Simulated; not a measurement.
H6Si2, triplet, at the geometry of the source list (a higher spin typed on purpose: for a closed-shell molecule this is an excited state); B3LYP/6-31+G*.

The program was given this input:
Input:
```yaml
crystal:
  periodic: [false, false, false]
  atoms:
    - {symbol: Si, position_ang: [-1.14690000, 0.11660000, -0.01720000]}
    - {symbol: Si, position_ang: [1.14690000, -0.11660000, 0.01720000]}
    - {symbol: H, position_ang: [-1.78900000, -0.78290000, -0.98080000]}
    - {symbol: H, position_ang: [-1.56870000, 1.47340000, -0.37910000]}
    - {symbol: H, position_ang: [-1.76070000, -0.17030000, 1.28310000]}
    - {symbol: H, position_ang: [1.56870000, -1.47340000, 0.37910000]}
    - {symbol: H, position_ang: [1.78900000, 0.78290000, 0.98080000]}
    - {symbol: H, position_ang: [1.76070000, 0.17030000, -1.28310000]}
basis:
  gaussian:
    orbitals: 6-31+G_.json
hamiltonian:
  xc: b3lyp
magnetization: {spin_polarized: true, initial_magnetization: 2}
```
The basis file holds 6-31+G* in the JSON format of the Basis Set Exchange.

Q: What does the program print? Leave out banner, timings and long lists.

A: 
```
Functional definition: B3LYP
570 factors; integrals over basis functions are off by at most 1.0e-3 eV
mean field evaluation 1: about -15845.2122 eV, gradient 7.6e0 eV
mean field evaluation 2: about -15845.6760 eV, gradient 2.5e0 eV
mean field evaluation 4: about -15845.7263 eV, gradient 6.3e-1 eV
mean field evaluation 8: about -15845.8956 eV, gradient 4.8e-2 eV
mean field evaluation 16: about -15845.8958 eV, gradient 2.6e-3 eV
mean field evaluation 32: about -15845.8959 eV, gradient 1.9e-3 eV
mean field evaluation 64: about -15845.8959 eV, gradient 1.7e-5 eV
mean field evaluation 96: about -15845.7155 eV, gradient 2.2e-1 eV
mean field evaluation 128: about -15845.8960 eV, gradient 2.5e-3 eV
mean field evaluation 160: about -15845.6489 eV, gradient 2.3e0 eV
mean field evaluation 192: about -15845.8773 eV, gradient 1.8e-1 eV
mean field -15845.89608182 eV, -582.3259402729 hartree, gradient 2.6e-6 eV, S^2 2.003501; 15 other end points of the search recorded, 0 dependent functions left out
reference -15845.89641797 eV, -582.3259526259 hartree; 18, 16 occupied and 40, 42 virtual orbitals, 570 factors
Total energy: -15845.89641797 eV, -582.3259526259 hartree
```
